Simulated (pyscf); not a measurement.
F–GeH₂• (SMILES [F][GeH2]) + NH₃ (SMILES N) -> H₂N–GeH₂• (SMILES [NH2][GeH2]) + HF (SMILES F), a four-centre exchange (doublet surface; F–Ge, H–N broken, Ge–N, F–H formed). Optimised with ωB97X-D3(BJ)/def2-SVP in PySCF. Energies in eV from the separated reactants.

Small-basis levels: PySCF, no dispersion term, spherical d functions. Open shells are spin-unrestricted. 

Task: Quick MP2/6-31G*+LANL2DZ single points give ΔE‡ = 0.67 eV and ΔE = +0.83 eV. What does ωB97M-D3(BJ)/def2-TZVP give, and how far is the quick result from it?

Result: ωB97M-D3(BJ)/def2-TZVP gives ΔE‡ = 0.60 eV and ΔE = +0.52 eV. MP2/6-31G*+LANL2DZ lies 0.08 eV over it in the barrier and 0.31 eV over it in the reaction energy, so on this step it does not hold to within 0.13 eV. At MP2/6-31G*+LANL2DZ this geometry lies under the separated products, which alone does not rule out a barrier, since the product side has a bound adduct. ωB97M-D3(BJ)/def2-TZVP has limits of its own. On the reactant side the descent ends in a complex, 0.23 eV under the separated species and 0.78 eV under the saddle at ωB97X-D3(BJ)/def2-TZVP. On the product side the descent ends in a bound adduct, 0.35 eV under the separated species and 0.43 eV under the saddle at ωB97X-D3(BJ)/def2-TZVP. This is the saddle that the search found; another between the same sides may lie lower. In the def2 sets elements up to Kr have no core potential.
